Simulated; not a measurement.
Input (RI-MP2/def2-TZVPPD):
A basis named .json is the Basis Set Exchange file of that set.

Input:
```yaml
crystal:
  periodic: [false, false, false]
  atoms:
    - {symbol: Al, position_ang: [-0.00000000, -0.00000000, -0.11472573]}
    - {symbol: H, position_ang: [0.00000000, 0.00000000, 1.49143454]}
basis:
  gaussian:
    orbitals: def2-TZVPPD.json
    fitting: {mean_field: def2-universal-jkfit, correlation: def2-TZVPPD-RIFIT.json}
total_charge: 1
magnetization: {spin_polarized: true, initial_magnetization: 1}
correlation: {method: mp2, electrons: outside_noble_gas}
```

End of the output:

```
integrals: 0.01 GiB planned
146 factors; integrals over basis functions are off by at most 1.2e0 eV
178 factors; integrals over basis functions are off by at most 7.1e-1 eV
mean field: 0.07 GiB planned
mean field evaluation 1: about -6589.8154 eV, gradient 6.9e0 eV
mean field evaluation 2: about -6590.2884 eV, gradient 2.2e0 eV
mean field evaluation 4: about -6590.3880 eV, gradient 1.9e-1 eV
mean field -6590.38919582 eV, -242.1923358202 hartree, gradient 6.0e-7 eV, S^2 0.777043; 0 other end points of the search recorded, 0 dependent functions left out
5 core orbitals not correlated
reference -6590.38919582 eV, -242.1923358202 hartree; 2, 1 occupied and 58, 59 virtual orbitals, 178 factors
second order -0.90679629 eV of doubles, -0.00000000 eV of singles
Total energy: -6591.29599211 eV, -242.2256599692 hartree
```

This state (charge 1, doublet) is run at the relaxed geometry of the species with charge 0 and multiplicity 3.
